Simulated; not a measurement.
Reaction: HF (fluorane, SMILES F) → HF+ (parent SMILES F, doublet) + e-
Each species at its own B3LYP-D3(BJ)/def2-TZVP minimum.

Total energies in hartree. Open shells are spin-unrestricted; no spin-orbit coupling. Cores are frozen in correlated methods. No relativity.

```tsv
species	HF/cc-pVTZ	CCSD(T)/cc-pVTZ	HF/cc-pVQZ	CCSD(T)/cc-pVQZ	CCSD(T)/cc-pV5Z	CCSDT(Q)/cc-pV5Z
1: HF (SMILES F)	-100.05760	-100.33830	-100.06726	-100.37310	-100.38511	-100.38535
2: HF+ (parent SMILES F, doublet)	-99.53598	-99.75737	-99.54443	-99.78493	-99.79429	-99.79460
```

**Question.** Work out the adiabatic ionisation energy (0 K, harmonic B3LYP-D3(BJ) zero-point energies) in eV: take Hartree-Fock from cc-pVQZ, extrapolate the CCSD(T) correlation energy as X^-3 (X = 3, 4), and add CCSDT(Q) - CCSD(T) in cc-pV5Z. The further terms named in the bracket sum to -0.00249 hartree. 1 hartree = 27.211 eV.

**Answer.** 
Species 1: correlation (64·(-0.30584) - 27·(-0.28070))/37 = -0.32419; step -0.00024; E1 = -100.06726 + (-0.32419) + (-0.00024) = -100.39169
Species 2: correlation (64·(-0.24050) - 27·(-0.22139))/37 = -0.25445; step -0.00031; E2 = -99.54443 + (-0.25445) + (-0.00031) = -99.79919
-1·E1 +1·E2 -0.00249 = 0.59001 hartree ≈ 16.06 eV (the value lies on a rounding edge: the rounded figures used here give one less in the last digit, here and in the difference below). Measured: 16.03 eV (CCCBDB table in ASE). The composite differs from it by +0.03 eV; core, relativistic and spin-orbit terms are not in it.
